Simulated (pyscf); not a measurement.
Structures and frequencies: ωB97X-D3(BJ)/def2-SVP in PySCF.

Task: For the elementary gas-phase step `[CH3][CH3]` + `[Zn]` [singlet] + `[H]` [doublet] → `[CH3][CH3]` + `[ZnH]` [doublet] (doublet surface; one C–H broken, one C–H and one H–Zn formed), what barrier and reaction energy does ωB97M-D3(BJ)/def2-TZVP give, measured from the separated reactants?

Result: ΔE‡ = 1.58 eV, ΔE = -1.03 eV. Zero-point energy shifts the barrier by -0.01 eV. It is a concerted hydrogen exchange at one carbon: the free H atom attacks from the side opposite Zn, and the H that it displaces goes to Zn. The imaginary mode is 2034i cm⁻¹. One saddle was located; it need not be the lowest between these sides. Elements up to Kr have no core potential and no relativistic terms here.
